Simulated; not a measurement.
Consider the substitution at a C–F bond: `C/C(F)=C\F` + HCl → `C/C(Cl)=C/F` + H–F.

Computed with an electronic-structure code on PBE0-D4/def2-TZVP structures; ΔE is electronic, products minus reactants. CBS: MP2 limit from def2 TZ/QZ plus the TZ coupled-cluster correction, frozen cores. This one scheme is used for every species. Double bonds are as drawn, so ΔE can hold a change between cis and trans. DFT in def2-TZVPP. B3LYP here is the variant with VWN-RPA as its local correlation; programs differ in this.

```
             level  ΔE (kJ/mol)  difference from CCSD(T)/CBS
         r2SCAN-D4        -15.0                         12.2
           PBE0-D4        -19.8                          7.4
          B3LYP-D4        -14.6                         12.6
           ωB97M-V        -14.1                         13.1
            B2PLYP        -16.5                         10.7
            r2SCAN        -14.0                         13.2
              PBE0        -16.3                         10.9
     HF/def2-TZVPP         -0.6                         26.6
    MP2/def2-TZVPP        -34.9                         -7.7
SCS-MP2/def2-TZVPP        -26.5                          0.7
CCSD(T)/def2-TZVPP        -20.9                          6.3
     HF/def2-QZVPP         -1.1                         26.1
    MP2/def2-QZVPP        -38.8                        -11.6
      HF/CBS(def2)         -1.2                         26.0
     MP2/CBS(def2)        -41.2                        -14.0
    CCSD/CBS(def2)        -23.6                          3.6
       CCSD(T)/CBS        -27.2                            0
```

Largest T1 diagnostic among the species: 0.012.

The D4 term adds −6.8 kJ/mol with B3LYP and −3.5 kJ/mol with PBE0; it sums over pairs of atoms, weighted by their polarisabilities, and B3LYP, whose exchange is more repulsive, gets the larger term. In def2-TZVPP, CCSD(T) changes the Hartree–Fock value by −20.3 kJ/mol (the triples alone add −3.6 kJ/mol) and MP2 changes it by −34.4 kJ/mol.

CCSD(T)/CBS has its own doubt, a few kJ/mol and more with outer-core shells, so smaller differences from it don't rank the levels.

Wall times of runs on species here (2 to 9 atoms): B97M-V/def2-TZVPP single point (3 runs), 0.45 to 6.5 s each; PBE0-D4/def2-TZVPP single point (4 runs), 0.15 to 3.3 s each; B3LYP-D4/def2-TZVPP single point (4 runs), 0.25 to 5.5 s each; r2SCAN-D4/def2-TZVPP single point (4 runs), 0.5 to 4.5 s each; wB97M-V/def2-TZVPP single point (4 runs), 0.55 to 11 s each; MP2/def2-QZVPP single point, 19 s. They ran on 2 threads of AMD EPYC 7R13 (where recorded). Some hosts were shared, and the program was a development build.
